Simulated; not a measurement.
The input, for the program:

```yaml
crystal:
  periodic: [false, false, false]
  atoms:
    - {symbol: Be, position_ang: [0.000000, 0.000000, 2.424143]}
    - {symbol: Mg, position_ang: [0.000000, 0.000000, -0.160571]}
    - {symbol: H, position_ang: [0.000000, 0.000000, -2.263571]}
basis:
  gaussian: {orbitals: cc-pVDZ}
magnetization: {spin_polarized: true, initial_magnetization: 1}
correlation: {method: bccd, electrons: outside_noble_gas}
charge: 1
```

```sh
$ dft run in.yaml --threads 1 --pin off --events-out ev --progress --plain --max-ram 2393MiB
```

One thing in this input was set wrong on purpose, beside settings that are merely unusual. What is the gravest fault, and what does the program do?

Unknown input key. How the run ends: refused.
```
Error: YAML parse error: error: line 11 column 1: unknown field `charge`, expected one of crystal, accuracy, basis, kpoints, hamiltonian, magnetization, projection, total_charge, correlation, batch, efield, external_charges, scf, relax, neb, saddle, md, ramp, phonons, dielectric, real_time, elastic, magnetic_configurations, gw, evaluate, workflow, output, checkpoint, execution
  --> <input>:11:1
   |
 9 | magnetization: {spin_polarized: true, initial_magnetization: 1}
10 | correlation: {method: bccd, electrons: outside_noble_gas}
11 | charge: 1
   | ^ unknown field `charge`, expected one of crystal, accuracy, basis, kpoints, hamiltonian, magnetization, projection, total_charge, correlation, batch, efield, external_charges, scf, relax, neb, saddle, md, ramp, phonons, dielectric, real_time, elastic, magnetic_configurations, gw, evaluate, workflow, output, checkpoint, execution
```

The BCCD/cc-pVDZ run behind this (3 atoms in its input) lasted 0.03 s of wall time on one thread of AMD EPYC 7B13. The host was shared with other jobs. The program was a development build.
